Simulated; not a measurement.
Results of PBE0 (PAW) for rock-salt BaSe.

Settings: plane-wave cutoff 460 eV, 8×8×8 k mesh, Fermi–Dirac smearing 0.01 eV, scalar-relativistic PAW data made under PBE.

Pressure at four volumes; x = ln(V/36.439 Å³). One pressure is withheld.

| V (Å³/atom) | x | P (GPa) |
|---|---|---|
| 34.617 | -0.0513 | ? |
| 35.276 | -0.0324 | 1.405 |
| 36.439 | 0.0000 | 0.061 |
| 38.261 | 0.0488 | -1.629 |

**Question.** Pass a parabola P(x) through the three rows shown, estimate the bulk modulus and its pressure derivative near zero pressure, and predict the withheld pressure.

**Answer.** Slopes between the rows: (0.061 − (1.405))/(0.0000 − (-0.0324)) = -41.48 and (-1.629 − (0.061))/(0.0488 − (0.0000)) = -34.63 GPa. Their difference over the span 0.0812 is c = 6.85/0.0812 = 84.4 GPa, so P(x) = 1.405 + (-41.48)(x − (-0.0324)) + 84.4 (x − (-0.0324))(x − (0.0000)). At the middle row B = −dP/dx = −[-41.48 + 84.4 × 0.0324] = 38.7 GPa, and B′ = dB/dP = 2c/B = 4.4. At x = -0.0513 the parabola gives 2.271 GPa; the run gives 2.279 GPa. The Birch–Murnaghan fit to the energies at all volumes has B0 = 38.3 GPa and B′ = 4.4.

Spin–orbit coupling is not included.

The program is a code for electronic structure.
